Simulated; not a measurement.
## Nudged elastic band run: C2H5O, charge -1

input.yaml

```yaml
crystal:
  periodic: [false, false, false]
  atoms:
    - { symbol: C, position_ang: [-0.312653, 0.739137, -0.337354] }
    - { symbol: C, position_ang: [0.0663, -0.742853, -0.317144] }
    - { symbol: O, position_ang: [0.755021, -0.919487, 1.088871] }
    - { symbol: H, position_ang: [-0.966999, 0.932625, -1.208644] }
    - { symbol: H, position_ang: [0.579111, 1.383821, -0.460723] }
    - { symbol: H, position_ang: [-0.846767, 1.155205, 0.563845] }
    - { symbol: H, position_ang: [-0.90278, -1.291813, -0.157512] }
    - { symbol: H, position_ang: [1.628776, -1.256635, 0.828662] }
total_charge: -1
magnetization:
  spin_polarized: true
basis:
  gaussian: { orbitals: "6-31G" }
hamiltonian:
  xc: r2scanh
  dispersion: d4
neb:
  order_check: false
  images: 7
  f_tol: 0.05
  max_iterations: 60
  final_atoms:
    - { symbol: C, position_ang: [-0.34647694, 1.01386813, 0.02579174] }
    - { symbol: C, position_ang: [-0.31815486, -0.34843683, -0.36749702] }
    - { symbol: O, position_ang: [0.90079666, -1.4133621, 0.30426187] }
    - { symbol: H, position_ang: [-0.07161107, -0.53368154, -1.42038955] }
    - { symbol: H, position_ang: [0.41779575, 1.69384049, -0.36250732] }
    - { symbol: H, position_ang: [-0.72910568, 1.27263458, 1.01738972] }
    - { symbol: H, position_ang: [-1.18268588, -0.95212578, -0.06412552] }
    - { symbol: H, position_ang: [1.32945102, -0.73273696, 0.86707706] }
  initial_path:
    images:
      - { positions_ang: [[-0.312653, 0.739137, -0.337354], [0.0663, -0.742853, -0.317144], [0.755021, -0.919487, 1.088871], [-0.966999, 0.932625, -1.208644], [0.579111, 1.383821, -0.460723], [-0.846767, 1.155205, 0.563845], [-0.90278, -1.291813, -0.157512], [1.628776, -1.256635, 0.828662]] }
      - { positions_ang: [[-0.32328316, 0.77203311, -0.29536177], [0.01894651, -0.71814922, -0.32752278], [0.73887355, -0.96415784, 1.03269094], [-0.84795471, 0.75249512, -1.24723427], [0.58212507, 1.39302193, -0.41880348], [-0.82967048, 1.16625266, 0.62481533], [-0.95747353, -1.24978748, -0.14820163], [1.61844575, -1.15170828, 0.77961866]] }
      - { positions_ang: [[-0.33391331, 0.80492922, -0.25336953], [-0.02840697, -0.69344544, -0.33790157], [0.7227261, -1.00882868, 0.97651089], [-0.72891043, 0.57236525, -1.28582454], [0.58513914, 1.40222286, -0.37688396], [-0.81257397, 1.17730031, 0.68578566], [-1.01216706, -1.20776196, -0.13889126], [1.6081155, -1.04678156, 0.73057532]] }
      - { positions_ang: [[-0.34454347, 0.83782533, -0.2113773], [-0.07576046, -0.66874165, -0.34828035], [0.70657864, -1.05349952, 0.92033083], [-0.60986614, 0.39223537, -1.32441482], [0.58815321, 1.41142379, -0.33496444], [-0.79547745, 1.18834797, 0.74675599], [-1.06686059, -1.16573643, -0.12958089], [1.59778525, -0.94185485, 0.68153197]] }
      - { positions_ang: [[-0.35517363, 0.87072144, -0.16938506], [-0.12311395, -0.64403787, -0.35865914], [0.69043119, -1.09817036, 0.86415078], [-0.49082185, 0.21210549, -1.36300509], [0.59116728, 1.42062472, -0.29304492], [-0.77838093, 1.19939563, 0.80772632], [-1.12155412, -1.12371091, -0.12027052], [1.587455, -0.83692813, 0.63248863]] }
      - { positions_ang: [[-0.35299946, 0.90650811, -0.12059086], [-0.17187418, -0.57013761, -0.36086861], [0.74302256, -1.1769683, 0.72417855], [-0.38601916, 0.02565873, -1.3773512], [0.5478244, 1.48892866, -0.31041052], [-0.76606212, 1.21770537, 0.86014217], [-1.13683706, -1.08081463, -0.10623427], [1.522954, -0.81088034, 0.69113574]] }
      - { positions_ang: [[-0.35082528, 0.94229479, -0.07179666], [-0.2206344, -0.49623735, -0.36307808], [0.79561393, -1.25576623, 0.58420632], [-0.28121646, -0.16078802, -1.39169732], [0.50448152, 1.55723261, -0.32777612], [-0.7537433, 1.2360151, 0.91255802], [-1.15212, -1.03791835, -0.09219802], [1.45845301, -0.78483254, 0.74978285]] }
      - { positions_ang: [[-0.34865111, 0.97808146, -0.02300246], [-0.26939463, -0.42233709, -0.36528755], [0.84820529, -1.33456416, 0.4442341], [-0.17641376, -0.34723478, -1.40604343], [0.46113863, 1.62553655, -0.34514172], [-0.74142449, 1.25432484, 0.96497387], [-1.16740294, -0.99502206, -0.07816177], [1.39395201, -0.75878475, 0.80842996]] }
      - { positions_ang: [[-0.34647694, 1.01386813, 0.02579174], [-0.31815486, -0.34843683, -0.36749702], [0.90079666, -1.4133621, 0.30426187], [-0.07161107, -0.53368154, -1.42038955], [0.41779575, 1.69384049, -0.36250732], [-0.72910568, 1.27263458, 1.01738972], [-1.18268588, -0.95212578, -0.06412552], [1.32945102, -0.73273696, 0.86707706]] }
```

Run as:

```bash
$ dft run input.yaml --threads 1 --pin off --max-ram 2048MiB --backend cpu --events-out ev --progress --plain --runs-dir out
```

Output, in part (warnings, iteration lines, the closing report on the highest movable image, with atoms numbered from 0):

```
NEB end point (image 0): max|allowed force component| = 1.173e-2 eV/Å (the criterion of neb.relax_end_points is 1.000e-2)
NEB end point (image 8): max|allowed force component| = 1.820e-2 eV/Å (the criterion of neb.relax_end_points is 1.000e-2)
NEB iter   1: max|band force component| = 9.865e0 eV/Å  barrier→ = 2.1026 eV  barrier← = 2.8034 eV  Δτ_max = 0.1949 Å  (238 SCF iters)
NEB iter   2: max|band force component| = 1.481e0 eV/Å  barrier→ = 1.8458 eV  barrier← = 2.5466 eV  Δτ_max = 0.0755 Å  (212 SCF iters)
NEB iter   3: max|band force component| = 1.137e0 eV/Å  barrier→ = 1.7930 eV  barrier← = 2.4939 eV  Δτ_max = 0.0473 Å  (210 SCF iters)
NEB iter   4: max|band force component| = 6.143e-1 eV/Å  barrier→ = 1.7701 eV  barrier← = 2.4709 eV  Δτ_max = 0.0395 Å  (212 SCF iters)
NEB iter   5: max|band force component| = 5.372e-1 eV/Å  barrier→ = 1.7706 eV  barrier← = 2.4715 eV  CI = image 4  Δτ_max = 0.0603 Å  (208 SCF iters)
NEB iter   6: max|band force component| = 2.263e-1 eV/Å  barrier→ = 1.7930 eV  barrier← = 2.4939 eV  CI = image 4  Δτ_max = 0.0146 Å  (209 SCF iters)
NEB iter   7: max|band force component| = 9.137e-2 eV/Å  barrier→ = 1.7933 eV  barrier← = 2.4941 eV  CI = image 4  Δτ_max = 0.0062 Å  (202 SCF iters)
NEB iter   8: max|band force component| = 2.180e-2 eV/Å  barrier→ = 1.7930 eV  barrier← = 2.4939 eV  CI = image 4  Δτ_max = 0.0000 Å  (369 SCF iters)
Total energy: -4193.72028756 eV, -154.1163779620 hartree
Atom 0 at    -0.348276     0.878553    -0.124799 Å, force     0.001281    -0.012969    -0.018061 eV/Å
Atom 1 at    -0.134350    -0.595461    -0.278729 Å, force     0.006096    -0.015829     0.009593 eV/Å
Atom 2 at     0.753385    -1.323215     0.808755 Å, force    -0.001214    -0.006255     0.000048 eV/Å
Atom 3 at    -0.460422     0.236356    -1.287335 Å, force     0.001228     0.009341    -0.001580 eV/Å
Atom 4 at     0.518945     1.496298    -0.409129 Å, force    -0.002625     0.005534     0.003157 eV/Å
Atom 5 at    -0.869352     1.341443     0.753847 Å, force     0.001228     0.004907     0.008459 eV/Å
Atom 6 at    -1.081370    -1.137232    -0.140881 Å, force    -0.005385     0.006354    -0.000187 eV/Å
Atom 7 at     1.621448    -0.896741     0.678273 Å, force    -0.000609     0.008917    -0.001429 eV/Å
Dipole moment:     0.275991     0.090739     0.105007 e Å
```

The forces met the threshold. A vibrational analysis at the climbing image gives one clearly imaginary mode, 1438i cm⁻¹: a first-order saddle point. The orbitals stay closed-shell, which can raise the energy where a bond breaks towards radicals; this wasn't checked here. Limits of this set-up: no polarisation functions, an anion without diffuse functions, the dipole of an ion depends on the origin.

Final band (atoms are numbered from 1 in the order of the input):

```csv
image,path coordinate (Å),energy (kJ/mol),C1–H4 (Å),C2–H4 (Å)
0,0.00,0.0,1.11,2.16
1,0.34,4.9,1.10,2.10
2,0.68,39.8,1.10,1.88
3,1.03,118.0,1.15,1.61
4,1.37,173.0,1.33,1.35
5,1.74,100.0,1.62,1.16
6,2.11,-14.2,1.89,1.10
7,2.48,-63.9,2.09,1.10
8,2.86,-67.6,2.14,1.10
```

The run took 3.1 min on 1 thread of Arm Neoverse V1, on a shared host, peak memory 0.15 GiB.
